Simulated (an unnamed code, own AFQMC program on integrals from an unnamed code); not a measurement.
# Atomization energy of C3H10AlNO, singlet

```csv
atom,x (Å),y (Å),z (Å)
C,0.3236,-1.4701,-0.8952
N,0.0876,-0.6659,0.2762
C,0.1178,-1.4320,1.4941
Al,-0.2071,1.0988,0.1950
C,-0.2411,2.0595,-1.4970
O,-0.4624,1.9834,1.6333
H,-0.4342,-2.2718,-1.0137
H,1.3133,-1.9709,-0.8678
H,0.2949,-0.8566,-1.8099
H,1.0962,-1.9299,1.6542
H,-0.6515,-2.2312,1.5074
H,-0.0667,-0.7892,2.3696
H,-0.5710,3.0989,-1.3445
H,-0.9214,1.5944,-2.2289
H,0.7573,2.0944,-1.9639
H,-0.4582,1.6654,2.5357
```

Atoms in their ground-state spins without spin–orbit coupling (mostly on UHF) minus the molecule (RHF), without zero-point energy. The geometry is a stationary point, not shown to be a minimum.

Basis def2-SVP. Only valence electrons are correlated. The unnamed code and our own AFQMC program on the same integrals; the CISD trial comes from CCSD amplitudes, and released means the phaseless constraint is let go. ± is one standard error of the sampling. The errors of all members are added in quadrature.

No full CI on the walks' own integrals is used here. The released AFQMC energy serves as the reference, which it does only where one determinant dominates, the energy is flat over the last release times and near the phaseless one (40 meV or 2 meV an electron, half that with transition metals). On small molecules, where full CI could be run and the noise was under 10 meV, such values lay within 10 meV of it in 19 cases of 20, a flattering rate, since the rule was set on those same cases; what remains of the bias isn't in the error bar. Each member takes its own surest rung, up to full CI.

The best estimate is CCSD(T) at the basis-set limit (CBS: def2-TZVPP and def2-QZVPP, with their diffuse functions for anions and beside diffuse sets, MP2 extrapolated, CCSD(T) minus MP2 from TZVPP) plus the step from CCSD(T) to AFQMC with the constraint released in def2-SVP. Rows without CBS are in def2-SVP, the functionals in def2-TZVP; B2PLYP and the wave-function rows carry a basis error of their own. Core correlation and relativity beyond core potentials are missing, and ± holds the sampling alone.

Cautions: C₃H₁₀AlNO (singlet): the released value is read at 0.63 1/Eh with a noise of 18 meV, more than in the cases checked, later times being too noisy (meV from the phaseless value at times in 1/Eh: -20 ± 19 at 0.21, -26 ± 16 at 0.42, -5 ± 18 at 0.63, 19 ± 23 at 0.90).

Best estimate: 1451.1 ± 0.4 kcal/mol.

| level | atomization energy (kcal/mol) | error against the best estimate (kcal/mol) |
| --- | --- | --- |
| HF | 1069.7 | -381.4 ± 0.4 |
| MP2 | 1386.5 | -64.6 ± 0.4 |
| CCSD | 1362.5 | -88.6 ± 0.4 |
| CCSD(T) | 1374.6 | -76.5 ± 0.4 |
| ph-AFQMC/CISD | 1375.7 ± 0.3 | -75.4 ± 0.5 |
| released AFQMC | 1375.6 ± 0.4 | -75.6 |
| HF/CBS | 1061.0 | -390.1 ± 0.4 |
| MP2/CBS | 1468.8 | 17.7 ± 0.4 |
| CCSD(T)/CBS | 1450.2 | -0.9 ± 0.4 |
| PBE | 1460.5 | 9.4 ± 0.4 |
| r2SCAN | 1444.3 | -6.8 ± 0.4 |
| PBE0 | 1438.3 | -12.8 ± 0.4 |
| B3LYP | 1434.8 | -16.3 ± 0.4 |
| wB97M-V | 1448.7 | -2.4 ± 0.4 |
| B2PLYP | 1426.3 | -24.8 ± 0.4 |

Correlation beyond CCSD(T) adds 0.9 ± 0.4 kcal/mol. Going to the basis-set limit adds 75.5 kcal/mol at CCSD(T). The perturbative (T) step is worth +12.2 kcal/mol. The functionals spread over 34.3 kcal/mol; wB97M-V comes nearest and B2PLYP is 24.8 kcal/mol too low.

Best estimates are given only where the step beyond CCSD(T) is under 0.3 eV and no member's determinant is very poor (T1 over 0.05, or 0.07 for open shells, ⟨S²⟩ too high by 0.3, two states mixed), so the hardest cases are missing from such tables.

The functionals ran in a triple-zeta set and keep a basis error of their own, a few kJ/mol for each bond in atomization energies and more for double hybrids, so close places among them and the extrapolated levels can swap.

Each member of a difference takes its own highest rung, so a best estimate needn't equal the limit plus the step of one row. Released energies are given only where the last usable release times agree within the noise; a slower fall can still hide under it.

Time and hardware: timed runs behind this (inputs of 16 atoms), on AMD EPYC 7R13 (Zen 3). For example: CCSD(T)/def2-SVP in the unnamed code, 5.5 s on one NVIDIA H100 GPU, with one thread; PBE/def2-SVP in the unnamed code, 7 s on one thread; PBE0/def2-SVP in the unnamed code, 8.5 s on one thread; B2PLYP/def2-SVP in the unnamed code, 12 s on one thread; wB97M-V/def2-SVP in the unnamed code, 31 s on one thread. Each time covers all that its run computed. The hosts and some GPUs were shared, so the times are rough. The unnamed code was a development build.
